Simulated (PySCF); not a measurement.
PySCF input file for methanol cation (CH4O), SMILES OC (connectivity only; charge and spin as stated), charge +1, multiplicity 2, M06-2X/def2-TZVPD. Geometry: PBE-D3(BJ)/def2-TZVP. The spin state was assumed, not searched.

```python
import numpy as np
from pyscf import gto, scf, dft, lo
from pyscf.data import radii
from pyscf.prop.polarizability import uks as pol

mol = gto.M(
    atom='''
    C     0.01688534   -0.63662637   -0.00000000
    O     0.12592399    0.71662103    0.00000000
    H    -0.67835722   -0.99208355    0.83109136
    H     1.00203948   -1.11037279    0.00000000
    H    -0.67835722   -0.99208356   -0.83109136
    H    -0.75402905    1.18132987   -0.00000000
    ''',
    basis='def2-TZVPD',
    charge=1,
    spin=1,
    max_memory=1600,
    verbose=4,
)
mf = dft.UKS(mol, xc='m06-2x').density_fit(auxbasis='def2-universal-jkfit')
mf.grids.level = 4
mf.conv_tol = 1e-10
mf.max_cycle = 100
mf.kernel()
fine, coarse = mf.grids, dft.Grids(mol).set(level=1).build(with_non0tab=True)
for _ in range(3):  # follow internal instabilities
    mf.grids = coarse
    mo, _, stable, _ = mf.stability(return_status=True, nroots=4)
    mf.grids = fine
    if stable:
        break
    mf.kernel(mf.make_rdm1(mo, mf.mo_occ))
mf.analyze()

# [left out here: the lines that compute and print the populations, bond orders and multipoles]
```

It prints:

```
[...]
MO #98  energy= 4.1724286466871    | 4.17759179810834   occ= 0 | 0
MO #99  energy= 4.30771366936528   | 4.31247670044681   occ= 0 | 0
MO #100 energy= 4.91290959838355   | 4.94445572336913   occ= 0 | 0
MO #101 energy= 4.99486906904268   | 5.01842784078312   occ= 0 | 0
MO #102 energy= 5.1211407706509    | 5.15054880098634   occ= 0 | 0
MO #103 energy= 5.47991808870225   | 5.51060946974284   occ= 0 | 0
MO #104 energy= 5.53544161914856   | 5.55149105467644   occ= 0 | 0
MO #105 energy= 5.59685099155202   | 5.59882472795213   occ= 0 | 0
MO #106 energy= 5.89784214096302   | 5.95317704814059   occ= 0 | 0
MO #107 energy= 6.13078739900435   | 6.22536591594508   occ= 0 | 0
MO #108 energy= 6.27967193265133   | 6.32733384647626   occ= 0 | 0
MO #109 energy= 6.36097163170439   | 6.4411276118511    occ= 0 | 0
MO #110 energy= 6.73217079967026   | 6.76742359017826   occ= 0 | 0
MO #111 energy= 6.80044464090093   | 6.8070732847257    occ= 0 | 0
MO #112 energy= 22.249980493672    | 22.2494045860335   occ= 0 | 0
MO #113 energy= 43.6929203065117   | 43.692974515777    occ= 0 | 0

To work with the spin densities directly, `use mulliken_meta_spin()` only printing them here.

 ** Mulliken spin pop alpha/beta on meta-lowdin orthogonal AOs **
 ** Mulliken Spin Density (per AO)  **
spin_pop of  0 C 1s        0.00000
spin_pop of  0 C 2s       -0.00752
spin_pop of  0 C 3s        0.00018
spin_pop of  0 C 4s        0.00007
spin_pop of  0 C 5s        0.00001
spin_pop of  0 C 6s        0.00000
spin_pop of  0 C 2px      -0.01009
spin_pop of  0 C 2py      -0.01409
spin_pop of  0 C 2pz       0.11794
spin_pop of  0 C 3px       0.00031
spin_pop of  0 C 3py       0.00010
spin_pop of  0 C 3pz       0.00148
spin_pop of  0 C 4px       0.00005
spin_pop of  0 C 4py       0.00003
spin_pop of  0 C 4pz       0.00003
spin_pop of  0 C 3dxy     -0.00012
spin_pop of  0 C 3dyz      0.00014
spin_pop of  0 C 3dz^2     0.00010
spin_pop of  0 C 3dxz      0.00058
spin_pop of  0 C 3dx2-y2   -0.00006
spin_pop of  0 C 4dxy      0.00009
spin_pop of  0 C 4dyz      0.00020
spin_pop of  0 C 4dz^2    -0.00000
spin_pop of  0 C 4dxz      0.00019
spin_pop of  0 C 4dx2-y2   -0.00001
spin_pop of  0 C 5dxy      0.00009
spin_pop of  0 C 5dyz      0.00020
spin_pop of  0 C 5dz^2     0.00001
spin_pop of  0 C 5dxz      0.00007
spin_pop of  0 C 5dx2-y2    0.00001
spin_pop of  0 C 4f-3      0.00003
spin_pop of  0 C 4f-2      0.00001
spin_pop of  0 C 4f-1      0.00001
spin_pop of  0 C 4f+0      0.00000
spin_pop of  0 C 4f+1      0.00010
spin_pop of  0 C 4f+2      0.00001
spin_pop of  0 C 4f+3     -0.00000
spin_pop of  1 O 1s       -0.00000
spin_pop of  1 O 2s        0.01035
spin_pop of  1 O 3s       -0.00019
spin_pop of  1 O 4s       -0.00006
spin_pop of  1 O 5s        0.00002
spin_pop of  1 O 6s        0.00001
spin_pop of  1 O 2px       0.01110
spin_pop of  1 O 2py       0.01170
spin_pop of  1 O 2pz       0.62412
spin_pop of  1 O 3px       0.00028
spin_pop of  1 O 3py       0.00028
spin_pop of  1 O 3pz       0.00189
spin_pop of  1 O 4px      -0.00009
spin_pop of  1 O 4py      -0.00000
spin_pop of  1 O 4pz      -0.00020
spin_pop of  1 O 5px      -0.00001
spin_pop of  1 O 5py       0.00004
spin_pop of  1 O 5pz      -0.00001
spin_pop of  1 O 3dxy      0.00011
spin_pop of  1 O 3dyz     -0.00028
spin_pop of  1 O 3dz^2     0.00004
spin_pop of  1 O 3dxz      0.00038
spin_pop of  1 O 3dx2-y2    0.00017
spin_pop of  1 O 4dxy      0.00005
spin_pop of  1 O 4dyz      0.00006
spin_pop of  1 O 4dz^2     0.00003
spin_pop of  1 O 4dxz      0.00001
spin_pop of  1 O 4dx2-y2    0.00003
spin_pop of  1 O 5dxy      0.00002
spin_pop of  1 O 5dyz     -0.00000
spin_pop of  1 O 5dz^2     0.00001
spin_pop of  1 O 5dxz     -0.00001
spin_pop of  1 O 5dx2-y2    0.00000
spin_pop of  1 O 4f-3      0.00001
spin_pop of  1 O 4f-2      0.00002
spin_pop of  1 O 4f-1     -0.00003
spin_pop of  1 O 4f+0      0.00000
spin_pop of  1 O 4f+1     -0.00002
spin_pop of  1 O 4f+2      0.00000
spin_pop of  1 O 4f+3      0.00000
spin_pop of  2 H 1s        0.13329
spin_pop of  2 H 2s        0.00095
spin_pop of  2 H 3s        0.00037
spin_pop of  2 H 2px       0.00024
spin_pop of  2 H 2py      -0.00007
spin_pop of  2 H 2pz       0.00028
spin_pop of  2 H 3px       0.00011
spin_pop of  2 H 3py       0.00003
spin_pop of  2 H 3pz       0.00010
spin_pop of  3 H 1s       -0.00298
spin_pop of  3 H 2s        0.00004
spin_pop of  3 H 3s        0.00003
spin_pop of  3 H 2px       0.00005
spin_pop of  3 H 2py       0.00000
spin_pop of  3 H 2pz       0.00010
spin_pop of  3 H 3px       0.00003
spin_pop of  3 H 3py       0.00001
spin_pop of  3 H 3pz       0.00029
spin_pop of  4 H 1s        0.13329
spin_pop of  4 H 2s        0.00095
spin_pop of  4 H 3s        0.00037
spin_pop of  4 H 2px       0.00024
spin_pop of  4 H 2py      -0.00007
spin_pop of  4 H 2pz       0.00028
spin_pop of  4 H 3px       0.00011
spin_pop of  4 H 3py       0.00003
spin_pop of  4 H 3pz       0.00010
spin_pop of  5 H 1s       -0.01895
spin_pop of  5 H 2s       -0.00018
spin_pop of  5 H 3s        0.00007
spin_pop of  5 H 2px      -0.00008
spin_pop of  5 H 2py       0.00000
spin_pop of  5 H 2pz       0.00033
spin_pop of  5 H 3px       0.00004
spin_pop of  5 H 3py       0.00006
spin_pop of  5 H 3pz       0.00058
 ** Mulliken Spin Density (per atom)  **
spin density of  0 C =      0.09014
spin density of  1 O =      0.65982
spin density of  2 H =      0.13530
spin density of  3 H =     -0.00244
spin density of  4 H =      0.13530
spin density of  5 H =     -0.01813
 ** Mulliken pop alpha/beta on meta-lowdin orthogonal AOs **
 ** Mulliken pop       alpha | beta **
pop of  0 C 1s        0.99997 | 0.99997
pop of  0 C 2s        0.51678 | 0.52430
pop of  0 C 3s        0.00188 | 0.00170
pop of  0 C 4s        0.00084 | 0.00076
pop of  0 C 5s        0.00015 | 0.00015
pop of  0 C 6s        0.00007 | 0.00006
pop of  0 C 2px       0.59392 | 0.60401
pop of  0 C 2py       0.37322 | 0.38731
pop of  0 C 2pz       0.57396 | 0.45602
pop of  0 C 3px       0.00226 | 0.00195
pop of  0 C 3py       0.00300 | 0.00290
pop of  0 C 3pz       0.00230 | 0.00083
pop of  0 C 4px       0.00065 | 0.00060
pop of  0 C 4py       0.00058 | 0.00055
pop of  0 C 4pz       0.00040 | 0.00037
pop of  0 C 3dxy      0.00095 | 0.00107
pop of  0 C 3dyz      0.00086 | 0.00071
pop of  0 C 3dz^2     0.00059 | 0.00049
pop of  0 C 3dxz      0.00158 | 0.00101
pop of  0 C 3dx2-y2    0.00143 | 0.00149
pop of  0 C 4dxy      0.00043 | 0.00035
pop of  0 C 4dyz      0.00020 | 0.00001
pop of  0 C 4dz^2     0.00011 | 0.00012
pop of  0 C 4dxz      0.00019 | 0.00000
pop of  0 C 4dx2-y2    0.00008 | 0.00009
pop of  0 C 5dxy      0.00034 | 0.00025
pop of  0 C 5dyz      0.00022 | 0.00002
pop of  0 C 5dz^2     0.00022 | 0.00021
pop of  0 C 5dxz      0.00012 | 0.00005
pop of  0 C 5dx2-y2    0.00031 | 0.00031
pop of  0 C 4f-3      0.00050 | 0.00046
pop of  0 C 4f-2      0.00003 | 0.00001
pop of  0 C 4f-1      0.00018 | 0.00017
pop of  0 C 4f+0      0.00007 | 0.00006
pop of  0 C 4f+1      0.00050 | 0.00041
pop of  0 C 4f+2      0.00002 | 0.00001
pop of  0 C 4f+3      0.00004 | 0.00004
pop of  1 O 1s        0.99999 | 0.99999
pop of  1 O 2s        0.82235 | 0.81200
pop of  1 O 3s        0.00110 | 0.00129
pop of  1 O 4s        0.00032 | 0.00037
pop of  1 O 5s        0.00041 | 0.00039
pop of  1 O 6s        0.00028 | 0.00027
pop of  1 O 2px       0.83422 | 0.82312
pop of  1 O 2py       0.71000 | 0.69830
pop of  1 O 2pz       0.97922 | 0.35510
pop of  1 O 3px       0.00225 | 0.00197
pop of  1 O 3py       0.00283 | 0.00255
pop of  1 O 3pz       0.00214 | 0.00025
pop of  1 O 4px       0.00047 | 0.00056
pop of  1 O 4py       0.00010 | 0.00010
pop of  1 O 4pz       0.00018 | 0.00038
pop of  1 O 5px       0.00006 | 0.00007
pop of  1 O 5py       0.00056 | 0.00052
pop of  1 O 5pz       0.00003 | 0.00005
pop of  1 O 3dxy      0.00142 | 0.00131
pop of  1 O 3dyz      0.00041 | 0.00069
pop of  1 O 3dz^2     0.00183 | 0.00179
pop of  1 O 3dxz      0.00112 | 0.00073
pop of  1 O 3dx2-y2    0.00298 | 0.00281
pop of  1 O 4dxy      0.00022 | 0.00018
pop of  1 O 4dyz      0.00006 | 0.00000
pop of  1 O 4dz^2     0.00030 | 0.00027
pop of  1 O 4dxz      0.00023 | 0.00023
pop of  1 O 4dx2-y2    0.00025 | 0.00022
pop of  1 O 5dxy      0.00022 | 0.00020
pop of  1 O 5dyz      0.00006 | 0.00006
pop of  1 O 5dz^2     0.00010 | 0.00008
pop of  1 O 5dxz      0.00006 | 0.00007
pop of  1 O 5dx2-y2    0.00003 | 0.00002
pop of  1 O 4f-3      0.00026 | 0.00025
pop of  1 O 4f-2      0.00002 | 0.00000
pop of  1 O 4f-1      0.00007 | 0.00010
pop of  1 O 4f+0      0.00003 | 0.00002
pop of  1 O 4f+1      0.00009 | 0.00011
pop of  1 O 4f+2      0.00001 | 0.00001
pop of  1 O 4f+3      0.00002 | 0.00001
pop of  2 H 1s        0.43403 | 0.30073
pop of  2 H 2s        0.00327 | 0.00232
pop of  2 H 3s        0.00173 | 0.00137
pop of  2 H 2px       0.00047 | 0.00023
pop of  2 H 2py       0.00046 | 0.00053
pop of  2 H 2pz       0.00070 | 0.00042
pop of  2 H 3px       0.00058 | 0.00046
pop of  2 H 3py       0.00047 | 0.00044
pop of  2 H 3pz       0.00033 | 0.00024
pop of  3 H 1s        0.38603 | 0.38901
pop of  3 H 2s        0.00370 | 0.00366
pop of  3 H 3s        0.00208 | 0.00206
pop of  3 H 2px       0.00077 | 0.00072
pop of  3 H 2py       0.00057 | 0.00057
pop of  3 H 2pz       0.00034 | 0.00024
pop of  3 H 3px       0.00026 | 0.00024
pop of  3 H 3py       0.00052 | 0.00051
pop of  3 H 3pz       0.00067 | 0.00038
pop of  4 H 1s        0.43403 | 0.30073
pop of  4 H 2s        0.00327 | 0.00232
pop of  4 H 3s        0.00173 | 0.00137
pop of  4 H 2px       0.00047 | 0.00023
pop of  4 H 2py       0.00046 | 0.00053
pop of  4 H 2pz       0.00070 | 0.00042
pop of  4 H 3px       0.00058 | 0.00046
pop of  4 H 3py       0.00047 | 0.00044
pop of  4 H 3pz       0.00033 | 0.00024
pop of  5 H 1s        0.26460 | 0.28355
pop of  5 H 2s        0.00418 | 0.00436
pop of  5 H 3s        0.00335 | 0.00328
pop of  5 H 2px       0.00036 | 0.00045
pop of  5 H 2py       0.00100 | 0.00100
pop of  5 H 2pz       0.00037 | 0.00004
pop of  5 H 3px       0.00033 | 0.00029
pop of  5 H 3py       0.00069 | 0.00063
pop of  5 H 3pz       0.00084 | 0.00026
In total             9.00000 | 8.00000
 [note: PySCF takes these on meta-Lowdin orbitals]
 ** Mulliken atomic charges   ( Nelec_alpha | Nelec_beta ) **
charge of  0C =     -0.06779  (     3.07897      2.98883 )
charge of  1O =     -0.07274  (     4.36628      3.70646 )
charge of  2H =      0.25123  (     0.44203      0.30673 )
charge of  3H =      0.20767  (     0.39495      0.39738 )
charge of  4H =      0.25123  (     0.44203      0.30673 )
charge of  5H =      0.43040  (     0.27574      0.29387 )

WARN: System has nonzero charge 1; the dipole moment is origin-dependent.
Location of origin: [0. 0. 0.]

Dipole moment(X, Y, Z, Debye): -2.16048, -0.87370, -0.00000
Mulliken charges [-0.3272 -0.1505  0.3609  0.2852  0.3609  0.4706] spin [ 0.0642  0.6538  0.155  -0.014   0.155  -0.014 ]
lowdin charges [0.0166 0.2288 0.2042 0.1401 0.2042 0.2061] spin [ 0.2053  0.5973  0.0989  0.001   0.0989 -0.0014]
meta_lowdin charges [-0.0678 -0.0727  0.2512  0.2077  0.2512  0.4304] spin [ 0.0901  0.6598  0.1353 -0.0024  0.1353 -0.0181]
bond order C1-O2: Mayer 1.074, Wiberg (Lowdin) 2.121
bond order C1-H3: Mayer 0.773, Wiberg (Lowdin) 0.733
bond order O2-H3: Mayer 0.084, Wiberg (Lowdin) 0.216
bond order C1-H4: Mayer 0.934, Wiberg (Lowdin) 0.839
bond order O2-H4: Mayer 0.025, Wiberg (Lowdin) 0.191
bond order C1-H5: Mayer 0.773, Wiberg (Lowdin) 0.733
bond order O2-H5: Mayer 0.084, Wiberg (Lowdin) 0.216
bond order H3-H5: Mayer -0.022, Wiberg (Lowdin) 0.110
bond order C1-H6: Mayer 0.006, Wiberg (Lowdin) 0.173
bond order O2-H6: Mayer 0.744, Wiberg (Lowdin) 0.994
dipole / D [-2.1605 -0.8737 -0.    ] traceless quadrupole (Buckingham) / D A [[-0.4437 -2.6361 -0.    ]
 [-2.6361  3.4205  0.    ]
 [-0.      0.     -2.9769]]
ESP charges [-0.1379 -0.0632  0.249   0.2459  0.249   0.4572]
Isotropic polarizability 18.7952873203
Polarizability anisotropy 10.2001913398
```

Self-consistency was reached. Polarizabilities are in bohr³. The printed anisotropy is formed from the diagonal elements only; it leaves out the xy element (1.03 bohr³ in this frame) and so is slightly below the rotation-invariant value.
